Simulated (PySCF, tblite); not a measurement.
# H₉N₂O+, an ion with solvent molecules as drawn: NMR shifts, interaction energy, spin-spin couplings and electronic excitations, part 2 of 3

tblite 0.8.0 and PySCF 2.14.0. Atoms count from 0, parts from 1.

## Step 5: Counterpoise and decomposition: wB97M-D3(BJ)/def2-TZVPD

The job: settings as JSON, then the geometry in Å.

```
{"job": {"kind": "inter", "xc": "wB97M-D3(BJ)", "basis": "def2-TZVPD", "pairs": true}, "charge": 1, "multiplicity": 1, "parts": [{"atoms": "0-3", "charge": 1, "multiplicity": 1}, {"atoms": "4-7", "charge": 0, "multiplicity": 1}, {"atoms": "8-11", "charge": 0, "multiplicity": 1}]}
O      0.217011     0.404738    -0.589435
H     -0.087982     1.316018    -0.532819
H     -0.179452     0.038883    -1.386746
H      1.376853    -0.351239     0.418981
N      2.061052    -0.830299     1.049424
H      1.541413    -1.541495     1.711101
H      2.753022    -1.320064     0.480746
H      2.549801    -0.129158     1.607715
N      0.747056    -2.581914     2.684597
H      0.384669    -3.391718     2.182345
H      1.329938    -2.951755     3.434855
H     -0.056301    -2.146961     3.137206
```

Method: wB97M-D3(BJ)/def2-TZVPD interaction energy, counterpoise and uncorrected, gas phase.

The program printed:

```text
part 1, own basis, geometry of the cluster
coarse grid: 12600 points
cycle   1  E = -76.5750552660  dE =  1.961e-01  |g| = 4.045e-01  |ddm| = 9.975e-01
cycle   2  E = -76.5804658784  dE = -5.411e-03  |g| = 4.464e-01  |ddm| = 3.523e-01
cycle   3  E = -76.6122604734  dE = -3.179e-02  |g| = 2.953e-02  |ddm| = 1.585e-01
cycle   4  E = -76.6126517714  dE = -3.913e-04  |g| = 7.721e-03  |ddm| = 2.938e-02
cycle   5  E = -76.6126714926  dE = -1.972e-05  |g| = 1.414e-03  |ddm| = 6.244e-03
cycle   6  E = -76.6126727475  dE = -1.255e-06  |g| = 3.399e-04  |ddm| = 1.883e-03
final grid: 27328 points
cycle   7  E = -76.6126584272  dE = -1.592e-07  |g| = 2.054e-04  |ddm| = 6.296e-04
cycle   8  E = -76.6126584845  dE = -5.721e-08  |g| = 1.501e-04  |ddm| = 3.412e-04
cycle   9  E = -76.6126585033  dE = -1.886e-08  |g| = 1.041e-04  |ddm| = 1.657e-04
cycle  10  E = -76.6126585244  dE = -2.110e-08  |g| = 1.392e-05  |ddm| = 3.773e-04
cycle  11  E = -76.6126585248  dE = -3.638e-10  |g| = 4.016e-06  |ddm| = 4.462e-05
converged SCF energy = -76.6126585248

part 2, own basis, geometry of the cluster
coarse grid: 12536 points
cycle   1  E = -56.5648034016  dE = -1.956e-01  |g| = 2.873e-01  |ddm| = 1.074e+00
cycle   2  E = -56.5722787492  dE = -7.475e-03  |g| = 2.629e-01  |ddm| = 2.568e-01
cycle   3  E = -56.5855034254  dE = -1.322e-02  |g| = 2.173e-02  |ddm| = 1.083e-01
cycle   4  E = -56.5856146954  dE = -1.113e-04  |g| = 5.232e-03  |ddm| = 1.722e-02
cycle   5  E = -56.5856260338  dE = -1.134e-05  |g| = 7.752e-04  |ddm| = 8.687e-03
cycle   6  E = -56.5856265017  dE = -4.679e-07  |g| = 1.159e-04  |ddm| = 3.278e-03
final grid: 27112 points
cycle   7  E = -56.5856218052  dE = -1.607e-08  |g| = 5.799e-05  |ddm| = 8.570e-04
cycle   8  E = -56.5856218075  dE = -2.210e-09  |g| = 4.383e-05  |ddm| = 3.027e-04
cycle   9  E = -56.5856218080  dE = -5.457e-10  |g| = 1.384e-05  |ddm| = 6.513e-05
converged SCF energy = -56.5856218080

part 3, own basis, geometry of the cluster
coarse grid: 12536 points
cycle   1  E = -56.5693277941  dE = -1.358e-01  |g| = 3.013e-01  |ddm| = 1.086e+00
cycle   2  E = -56.5779529707  dE = -8.625e-03  |g| = 2.704e-01  |ddm| = 2.676e-01
cycle   3  E = -56.5917828411  dE = -1.383e-02  |g| = 2.185e-02  |ddm| = 1.119e-01
cycle   4  E = -56.5918913382  dE = -1.085e-04  |g| = 5.215e-03  |ddm| = 1.742e-02
cycle   5  E = -56.5919024107  dE = -1.107e-05  |g| = 7.096e-04  |ddm| = 8.717e-03
cycle   6  E = -56.5919028058  dE = -3.950e-07  |g| = 1.103e-04  |ddm| = 3.124e-03
final grid: 27112 points
cycle   7  E = -56.5918864197  dE = -1.514e-08  |g| = 6.220e-05  |ddm| = 7.892e-04
cycle   8  E = -56.5918864217  dE = -2.036e-09  |g| = 4.979e-05  |ddm| = 2.630e-04
cycle   9  E = -56.5918864223  dE = -6.274e-10  |g| = 1.254e-05  |ddm| = 5.411e-05
converged SCF energy = -56.5918864223

part 1, own basis, relaxed alone
coarse grid: 12600 points
cycle   1  E = -76.7253455660  dE =  3.533e-01  |g| = 2.944e-01  |ddm| = 1.018e+00
cycle   2  E = -76.7441011451  dE = -1.876e-02  |g| = 1.151e-01  |ddm| = 2.025e-01
cycle   3  E = -76.7457256741  dE = -1.625e-03  |g| = 5.333e-02  |ddm| = 5.507e-02
cycle   4  E = -76.7461520315  dE = -4.264e-04  |g| = 8.055e-03  |ddm| = 2.338e-02
cycle   5  E = -76.7461628440  dE = -1.081e-05  |g| = 7.973e-04  |ddm| = 3.119e-03
cycle   6  E = -76.7461630199  dE = -1.759e-07  |g| = 6.009e-05  |ddm| = 8.218e-04
final grid: 27328 points
cycle   7  E = -76.7461522069  dE = -3.476e-09  |g| = 4.610e-05  |ddm| = 3.066e-04
cycle   8  E = -76.7461522070  dE = -1.699e-10  |g| = 4.231e-05  |ddm| = 5.426e-05
cycle   9  E = -76.7461522073  dE = -2.597e-10  |g| = 2.717e-06  |ddm| = 1.515e-05
converged SCF energy = -76.7461522073

part 2, own basis, relaxed alone
coarse grid: 12536 points
cycle   1  E = -56.5694033998  dE = -1.294e-01  |g| = 3.023e-01  |ddm| = 1.089e+00
cycle   2  E = -56.5779572985  dE = -8.554e-03  |g| = 2.716e-01  |ddm| = 2.675e-01
cycle   3  E = -56.5918789252  dE = -1.392e-02  |g| = 2.124e-02  |ddm| = 1.115e-01
cycle   4  E = -56.5919845207  dE = -1.056e-04  |g| = 5.194e-03  |ddm| = 1.727e-02
cycle   5  E = -56.5919956570  dE = -1.114e-05  |g| = 7.322e-04  |ddm| = 8.713e-03
cycle   6  E = -56.5919960720  dE = -4.151e-07  |g| = 1.111e-04  |ddm| = 3.175e-03
final grid: 27112 points
cycle   7  E = -56.5919842236  dE = -1.701e-08  |g| = 6.593e-05  |ddm| = 8.469e-04
cycle   8  E = -56.5919842258  dE = -2.163e-09  |g| = 5.360e-05  |ddm| = 2.711e-04
cycle   9  E = -56.5919842265  dE = -6.922e-10  |g| = 1.250e-05  |ddm| = 5.467e-05
converged SCF energy = -56.5919842265

part 3, own basis, relaxed alone: E = -56.5919842265 (as before)

cluster
final grid: 81544 points
cycle   1  E = -190.0386769313  dE = -2.723e-01  |g| = 2.346e-01  |ddm| = 1.556e+00
cycle   2  E = -190.0543648955  dE = -1.569e-02  |g| = 1.204e-01  |ddm| = 4.212e-01
cycle   3  E = -190.0572853406  dE = -2.920e-03  |g| = 4.237e-02  |ddm| = 1.268e-01
cycle   4  E = -190.0577521992  dE = -4.669e-04  |g| = 1.203e-02  |ddm| = 6.287e-02
cycle   5  E = -190.0578007586  dE = -4.856e-05  |g| = 3.294e-03  |ddm| = 2.845e-02
cycle   6  E = -190.0578029110  dE = -2.152e-06  |g| = 9.151e-04  |ddm| = 4.446e-03
cycle   7  E = -190.0578031726  dE = -2.616e-07  |g| = 2.178e-04  |ddm| = 1.743e-03
cycle   8  E = -190.0578031872  dE = -1.463e-08  |g| = 9.169e-05  |ddm| = 3.817e-04
cycle   9  E = -190.0578031897  dE = -2.462e-09  |g| = 1.978e-05  |ddm| = 1.819e-04
cycle  10  E = -190.0578031899  dE = -2.269e-10  |g| = 4.167e-06  |ddm| = 8.408e-05
converged SCF energy = -190.0578031899

part 1 in the basis of the cluster
final grid: 81544 points
cycle   1  E = -76.6128821633  dE = -2.341e-04  |g| = 2.677e-03  |ddm| = 9.052e-01
cycle   2  E = -76.6128848763  dE = -2.713e-06  |g| = 3.957e-04  |ddm| = 1.345e-01
cycle   3  E = -76.6128849253  dE = -4.906e-08  |g| = 2.571e-04  |ddm| = 1.925e-02
cycle   4  E = -76.6128849359  dE = -1.059e-08  |g| = 2.860e-05  |ddm| = 2.967e-04
cycle   5  E = -76.6128849362  dE = -2.193e-10  |g| = 3.017e-06  |ddm| = 1.513e-04
converged SCF energy = -76.6128849362

part 2 in the basis of the cluster
final grid: 81544 points
cycle   1  E = -56.5860967362  dE = -4.838e-04  |g| = 4.983e-03  |ddm| = 1.435e+00
cycle   2  E = -56.5861152215  dE = -1.849e-05  |g| = 1.260e-03  |ddm| = 2.871e-01
cycle   3  E = -56.5861163669  dE = -1.145e-06  |g| = 9.673e-04  |ddm| = 5.926e-02
cycle   4  E = -56.5861165658  dE = -1.989e-07  |g| = 7.687e-05  |ddm| = 4.231e-03
cycle   5  E = -56.5861165725  dE = -6.726e-09  |g| = 1.278e-05  |ddm| = 2.103e-03
cycle   6  E = -56.5861165727  dE = -1.474e-10  |g| = 3.434e-06  |ddm| = 1.319e-04
converged SCF energy = -56.5861165727

part 3 in the basis of the cluster
final grid: 81544 points
cycle   1  E = -56.5922311671  dE = -3.471e-04  |g| = 4.412e-03  |ddm| = 6.267e-01
cycle   2  E = -56.5922464317  dE = -1.526e-05  |g| = 1.129e-03  |ddm| = 1.302e-01
cycle   3  E = -56.5922474002  dE = -9.685e-07  |g| = 8.267e-04  |ddm| = 3.524e-02
cycle   4  E = -56.5922475441  dE = -1.439e-07  |g| = 6.378e-05  |ddm| = 3.423e-03
cycle   5  E = -56.5922475487  dE = -4.644e-09  |g| = 9.407e-06  |ddm| = 1.539e-03
cycle   6  E = -56.5922475488  dE = -8.021e-11  |g| = 2.147e-06  |ddm| = 5.861e-05
converged SCF energy = -56.5922475488

parts 1 and 2 in the basis of the cluster
final grid: 81544 points
cycle   1  E = -133.4123939935  dE = -2.323e-01  |g| = 2.307e-01  |ddm| = 1.330e+00
cycle   2  E = -133.4249289477  dE = -1.253e-02  |g| = 1.299e-01  |ddm| = 3.001e-01
cycle   3  E = -133.4281380979  dE = -3.209e-03  |g| = 3.679e-02  |ddm| = 1.093e-01
cycle   4  E = -133.4284802881  dE = -3.422e-04  |g| = 9.362e-03  |ddm| = 5.179e-02
cycle   5  E = -133.4285098145  dE = -2.953e-05  |g| = 3.749e-03  |ddm| = 2.076e-02
cycle   6  E = -133.4285121965  dE = -2.382e-06  |g| = 5.811e-04  |ddm| = 3.927e-03
cycle   7  E = -133.4285123323  dE = -1.358e-07  |g| = 9.906e-05  |ddm| = 1.488e-03
cycle   8  E = -133.4285123371  dE = -4.813e-09  |g| = 1.527e-05  |ddm| = 2.236e-04
cycle   9  E = -133.4285123373  dE = -2.019e-10  |g| = 2.834e-06  |ddm| = 9.779e-05
converged SCF energy = -133.4285123373

parts 1 and 3 in the basis of the cluster
final grid: 81544 points
cycle   1  E = -133.2264577754  dE = -6.835e-03  |g| = 3.305e-02  |ddm| = 1.089e+00
cycle   2  E = -133.2294186552  dE = -2.961e-03  |g| = 3.127e-02  |ddm| = 2.026e-01
cycle   3  E = -133.2302738858  dE = -8.552e-04  |g| = 1.784e-02  |ddm| = 4.084e-02
cycle   4  E = -133.2313092646  dE = -1.035e-03  |g| = 1.269e-02  |ddm| = 9.855e-02
cycle   5  E = -133.2313841922  dE = -7.493e-05  |g| = 2.365e-03  |ddm| = 3.506e-02
cycle   6  E = -133.2313845175  dE = -3.253e-07  |g| = 1.771e-03  |ddm| = 8.938e-03
cycle   7  E = -133.2313860374  dE = -1.520e-06  |g| = 3.570e-04  |ddm| = 2.562e-03
cycle   8  E = -133.2313861537  dE = -1.163e-07  |g| = 1.561e-04  |ddm| = 1.403e-03
cycle   9  E = -133.2313861733  dE = -1.966e-08  |g| = 3.236e-05  |ddm| = 5.652e-04
cycle  10  E = -133.2313861749  dE = -1.585e-09  |g| = 7.937e-06  |ddm| = 1.493e-04
cycle  11  E = -133.2313861750  dE = -8.913e-11  |g| = 3.282e-06  |ddm| = 2.885e-05
converged SCF energy = -133.2313861750

parts 2 and 3 in the basis of the cluster
final grid: 81544 points
cycle   1  E = -113.1720915580  dE = -2.106e-02  |g| = 5.639e-02  |ddm| = 1.715e+00
cycle   2  E = -113.1734466810  dE = -1.355e-03  |g| = 3.173e-02  |ddm| = 3.566e-01
cycle   3  E = -113.1736815249  dE = -2.348e-04  |g| = 1.340e-02  |ddm| = 1.095e-01
cycle   4  E = -113.1737411035  dE = -5.958e-05  |g| = 1.443e-03  |ddm| = 5.199e-02
cycle   5  E = -113.1737421766  dE = -1.073e-06  |g| = 7.152e-04  |ddm| = 9.320e-03
cycle   6  E = -113.1737423189  dE = -1.423e-07  |g| = 2.750e-04  |ddm| = 2.136e-03
cycle   7  E = -113.1737423442  dE = -2.527e-08  |g| = 2.768e-05  |ddm| = 1.215e-03
cycle   8  E = -113.1737423449  dE = -7.060e-10  |g| = 6.322e-06  |ddm| = 3.824e-04
converged SCF energy = -113.1737423449

Interaction energy (kcal/mol)
  counterpoise     -169.492
  uncorrected      -170.184
  dispersion part    -2.226
  deformation        87.736
  binding           -81.755

Decomposition of the uncorrected value (kcal/mol)
  electrostatic     -78.910
  Pauli              93.826
  orbital          -182.874
  dispersion         -2.226

Charge of each part in the cluster: 0.715 0.146 0.139

Pairs (kcal/mol): 1-2 -144.934, 1-3 -16.711, 2-3 1.764
  two-body sum -159.881, many-body rest -9.611
```

Run time: 1.8 min. Hardware: 1 thread of Arm Neoverse V1, shared host; peak memory 0.64 GiB.

Contacts at this geometry (a selection, picked against the atoms' radii; other short pairs can be missing):

```csv
atoms,distance (Å),kind (by distance and angle),angle (°)
H3···N4,1.05,bonding distance,–
H5···N8,1.63,hydrogen bond,179
```

The decomposition goes in steps from the parts' own densities: electrostatics between them unchanged, then the rise on making their orbitals orthogonal (called Pauli here; it holds the exchange-correlation between the parts too, so it can be small or negative at long range), then orbital relaxation, then the dispersion term. Charges of the parts share the cluster's density out in proportion to the parts' own densities.

The SCF energies in the log hold no dispersion term; the tabulated energies do.

The parts:

```csv
part,SMILES,deformation (kcal/mol),HOMO alone (eV),charge in the cluster (e)
1,[OH3+],83.68,-23.29,0.715
2,N,4.00,-10.26,0.146
3,N,0.06,-10.26,0.139
```

At this geometry H3 has moved to N4 of another part (1.05 Å), so this energy is mostly that of cutting a chemical bond between strained fragments, not an intermolecular interaction.

## Step 6: Interaction energy: PBE0-D3(BJ)/def2-TZVPD

Settings changed since step 5:

```diff
@@ -1,2 +1,2 @@
-{"job": {"kind": "inter", "xc": "wB97M-D3(BJ)", "basis": "def2-TZVPD", "pairs": true}, "charge": 1, "multiplicity": 1, "parts": [{"atoms": "0-3", "charge": 1, "multiplicity": 1}, {"atoms": "4-7", "charge": 0, "multiplicity": 1}, {"atoms": "8-11", "charge": 0, "multiplicity": 1}]}
+{"job": {"kind": "inter", "xc": "PBE0", "basis": "def2-TZVPD", "disp": "d3bj"}, "charge": 1, "multiplicity": 1, "parts": [{"atoms": "0-3", "charge": 1, "multiplicity": 1}, {"atoms": "4-7", "charge": 0, "multiplicity": 1}, {"atoms": "8-11", "charge": 0, "multiplicity": 1}]}
 O      0.217011     0.404738    -0.589435
```

Method: PBE0-D3(BJ)/def2-TZVPD interaction energy, counterpoise and uncorrected, gas phase.

The program printed:

```text
part 1, own basis, geometry of the cluster
coarse grid: 2952 points
cycle   1  E = -76.4655353144  dE =  2.952e-01  |g| = 5.047e-01  |ddm| = 1.002e+00
cycle   2  E = -76.3568832980  dE =  1.087e-01  |g| = 9.191e-01  |ddm| = 6.066e-01
cycle   3  E = -76.5203772446  dE = -1.635e-01  |g| = 3.423e-02  |ddm| = 3.843e-01
cycle   4  E = -76.5208165851  dE = -4.393e-04  |g| = 1.151e-02  |ddm| = 3.381e-02
cycle   5  E = -76.5208474368  dE = -3.085e-05  |g| = 1.727e-03  |ddm| = 5.572e-03
cycle   6  E = -76.5208479782  dE = -5.415e-07  |g| = 3.460e-04  |ddm| = 9.200e-04
final grid: 27328 points
cycle   7  E = -76.5193363392  dE = -1.949e-05  |g| = 2.010e-03  |ddm| = 7.561e-03
cycle   8  E = -76.5193353574  dE =  9.818e-07  |g| = 3.010e-03  |ddm| = 1.966e-03
cycle   9  E = -76.5193369939  dE = -1.636e-06  |g| = 2.603e-04  |ddm| = 1.265e-03
cycle  10  E = -76.5193370049  dE = -1.099e-08  |g| = 2.610e-05  |ddm| = 8.944e-05
cycle  11  E = -76.5193370051  dE = -1.933e-10  |g| = 4.650e-06  |ddm| = 1.903e-05
converged SCF energy = -76.5193370051

part 2, own basis, geometry of the cluster
coarse grid: 2928 points
cycle   1  E = -56.4849207085  dE = -1.475e-01  |g| = 3.536e-01  |ddm| = 1.087e+00
cycle   2  E = -56.4574141160  dE =  2.751e-02  |g| = 5.093e-01  |ddm| = 4.308e-01
cycle   3  E = -56.5134902209  dE = -5.608e-02  |g| = 1.722e-02  |ddm| = 2.429e-01
cycle   4  E = -56.5135488793  dE = -5.866e-05  |g| = 3.651e-03  |ddm| = 9.356e-03
cycle   5  E = -56.5135515048  dE = -2.626e-06  |g| = 3.206e-04  |ddm| = 2.195e-03
final grid: 27112 points
cycle   6  E = -56.5086175894  dE = -1.640e-05  |g| = 5.243e-03  |ddm| = 1.698e-02
cycle   7  E = -56.5086118829  dE =  5.706e-06  |g| = 7.503e-03  |ddm| = 5.795e-03
cycle   8  E = -56.5086232683  dE = -1.139e-05  |g| = 1.272e-04  |ddm| = 3.363e-03
cycle   9  E = -56.5086232721  dE = -3.726e-09  |g| = 3.805e-05  |ddm| = 9.070e-05
cycle  10  E = -56.5086232725  dE = -3.983e-10  |g| = 4.263e-06  |ddm| = 2.797e-05
converged SCF energy = -56.5086232725

part 3, own basis, geometry of the cluster
coarse grid: 2928 points
cycle   1  E = -56.4897346031  dE = -1.019e-01  |g| = 3.675e-01  |ddm| = 1.098e+00
cycle   2  E = -56.4633511095  dE =  2.638e-02  |g| = 5.154e-01  |ddm| = 4.442e-01
cycle   3  E = -56.5200308535  dE = -5.668e-02  |g| = 1.617e-02  |ddm| = 2.496e-01
cycle   4  E = -56.5200821147  dE = -5.126e-05  |g| = 3.350e-03  |ddm| = 8.792e-03
cycle   5  E = -56.5200842840  dE = -2.169e-06  |g| = 3.141e-04  |ddm| = 2.258e-03
final grid: 27112 points
cycle   6  E = -56.5149506292  dE = -1.220e-05  |g| = 5.579e-03  |ddm| = 1.804e-02
cycle   7  E = -56.5149451127  dE =  5.516e-06  |g| = 7.667e-03  |ddm| = 6.162e-03
cycle   8  E = -56.5149568476  dE = -1.173e-05  |g| = 1.400e-04  |ddm| = 3.468e-03
cycle   9  E = -56.5149568518  dE = -4.231e-09  |g| = 3.181e-05  |ddm| = 1.084e-04
cycle  10  E = -56.5149568521  dE = -2.649e-10  |g| = 3.246e-06  |ddm| = 2.302e-05
converged SCF energy = -56.5149568521

part 1, own basis, relaxed alone
coarse grid: 2952 points
cycle   1  E = -76.6401452048  dE =  3.689e-01  |g| = 3.360e-01  |ddm| = 1.016e+00
cycle   2  E = -76.6421289276  dE = -1.984e-03  |g| = 3.294e-01  |ddm| = 2.490e-01
cycle   3  E = -76.6587108090  dE = -1.658e-02  |g| = 5.370e-02  |ddm| = 1.345e-01
cycle   4  E = -76.6591635287  dE = -4.527e-04  |g| = 5.066e-03  |ddm| = 2.173e-02
cycle   5  E = -76.6591672617  dE = -3.733e-06  |g| = 2.375e-04  |ddm| = 1.797e-03
final grid: 27328 points
cycle   6  E = -76.6553020421  dE = -2.437e-05  |g| = 1.025e-03  |ddm| = 9.144e-03
cycle   7  E = -76.6553021601  dE = -1.180e-07  |g| = 2.827e-04  |ddm| = 6.349e-04
cycle   8  E = -76.6553021677  dE = -7.622e-09  |g| = 1.664e-04  |ddm| = 1.494e-04
cycle   9  E = -76.6553021716  dE = -3.905e-09  |g| = 5.115e-05  |ddm| = 7.575e-05
cycle  10  E = -76.6553021720  dE = -4.103e-10  |g| = 2.795e-06  |ddm| = 1.914e-05
converged SCF energy = -76.6553021720

part 2, own basis, relaxed alone
coarse grid: 2928 points
cycle   1  E = -56.4894879873  dE = -9.633e-02  |g| = 3.707e-01  |ddm| = 1.101e+00
cycle   2  E = -56.4630664551  dE =  2.642e-02  |g| = 5.179e-01  |ddm| = 4.423e-01
cycle   3  E = -56.5201677172  dE = -5.710e-02  |g| = 1.575e-02  |ddm| = 2.484e-01
cycle   4  E = -56.5202161978  dE = -4.848e-05  |g| = 3.353e-03  |ddm| = 8.631e-03
cycle   5  E = -56.5202183685  dE = -2.171e-06  |g| = 3.221e-04  |ddm| = 2.234e-03
final grid: 27112 points
cycle   6  E = -56.5150246781  dE = -1.149e-05  |g| = 5.647e-03  |ddm| = 1.620e-02
cycle   7  E = -56.5150191588  dE =  5.519e-06  |g| = 7.729e-03  |ddm| = 5.848e-03
cycle   8  E = -56.5150310553  dE = -1.190e-05  |g| = 1.430e-04  |ddm| = 3.493e-03
cycle   9  E = -56.5150310598  dE = -4.511e-09  |g| = 3.190e-05  |ddm| = 9.549e-05
cycle  10  E = -56.5150310601  dE = -2.941e-10  |g| = 3.533e-06  |ddm| = 2.901e-05
converged SCF energy = -56.5150310601

part 3, own basis, relaxed alone: E = -56.5150310601 (as before)

cluster
final grid: 81544 points
cycle   1  E = -189.7963266093  dE = -2.705e-01  |g| = 2.998e-01  |ddm| = 1.763e+00
cycle   2  E = -189.8079906339  dE = -1.166e-02  |g| = 2.313e-01  |ddm| = 6.134e-01
cycle   3  E = -189.8187005485  dE = -1.071e-02  |g| = 6.362e-02  |ddm| = 1.853e-01
cycle   4  E = -189.8194705675  dE = -7.700e-04  |g| = 8.694e-03  |ddm| = 3.606e-02
cycle   5  E = -189.8194831353  dE = -1.257e-05  |g| = 4.629e-03  |ddm| = 1.111e-02
cycle   6  E = -189.8194871447  dE = -4.009e-06  |g| = 7.988e-04  |ddm| = 3.697e-03
cycle   7  E = -189.8194872636  dE = -1.189e-07  |g| = 1.414e-04  |ddm| = 6.770e-04
cycle   8  E = -189.8194872660  dE = -2.347e-09  |g| = 8.488e-05  |ddm| = 1.872e-04
cycle   9  E = -189.8194872672  dE = -1.246e-09  |g| = 7.859e-06  |ddm| = 5.043e-05
cycle  10  E = -189.8194872672  dE = -1.222e-11  |g| = 1.115e-06  |ddm| = 8.261e-06
converged SCF energy = -189.8194872672

part 1 in the basis of the cluster
final grid: 81544 points
cycle   1  E = -76.5195843830  dE = -2.587e-04  |g| = 1.180e-03  |ddm| = 1.023e+00
cycle   2  E = -76.5195847845  dE = -4.015e-07  |g| = 2.676e-04  |ddm| = 5.559e-02
cycle   3  E = -76.5195847655  dE =  1.902e-08  |g| = 4.341e-04  |ddm| = 2.698e-03
cycle   4  E = -76.5195848000  dE = -3.452e-08  |g| = 1.959e-05  |ddm| = 2.267e-04
cycle   5  E = -76.5195848002  dE = -1.052e-10  |g| = 1.595e-06  |ddm| = 2.140e-05
converged SCF energy = -76.5195848002

part 2 in the basis of the cluster
final grid: 81544 points
cycle   1  E = -56.5090442099  dE = -4.324e-04  |g| = 2.358e-03  |ddm| = 1.515e+00
cycle   2  E = -56.5090468043  dE = -2.594e-06  |g| = 1.697e-03  |ddm| = 1.265e-01
cycle   3  E = -56.5090472711  dE = -4.667e-07  |g| = 8.617e-04  |ddm| = 8.751e-03
cycle   4  E = -56.5090474265  dE = -1.555e-07  |g| = 2.526e-05  |ddm| = 3.803e-03
cycle   5  E = -56.5090474267  dE = -1.626e-10  |g| = 5.154e-06  |ddm| = 7.176e-05
converged SCF energy = -56.5090474267

part 3 in the basis of the cluster
final grid: 81544 points
cycle   1  E = -56.5152576208  dE = -3.021e-04  |g| = 1.958e-03  |ddm| = 6.491e-01
cycle   2  E = -56.5152597211  dE = -2.100e-06  |g| = 1.380e-03  |ddm| = 4.998e-02
cycle   3  E = -56.5152600347  dE = -3.137e-07  |g| = 6.873e-04  |ddm| = 3.400e-03
cycle   4  E = -56.5152601331  dE = -9.841e-08  |g| = 1.967e-05  |ddm| = 1.779e-03
cycle   5  E = -56.5152601333  dE = -1.016e-10  |g| = 4.324e-06  |ddm| = 4.460e-05
converged SCF energy = -56.5152601333

Interaction energy (kcal/mol)
  counterpoise     -174.271
  uncorrected      -174.898
  dispersion part    -1.332
  deformation        89.325
  binding           -84.946

Decomposition of the uncorrected value (kcal/mol)
  electrostatic     -80.253
  Pauli              90.974
  orbital          -184.287
  dispersion         -1.332

Charge of each part in the cluster: 0.709 0.148 0.143
```

Run time: 24 s. Hardware: 1 thread of Arm Neoverse V1, shared host; peak memory 0.64 GiB.

Counterpoise interaction energy: -174.3 kcal/mol.

At this geometry H3 has moved to N4 of another part (1.05 Å), so this energy is mostly that of cutting a chemical bond between strained fragments, not an intermolecular interaction.

(Continued in part 3 of 3.)
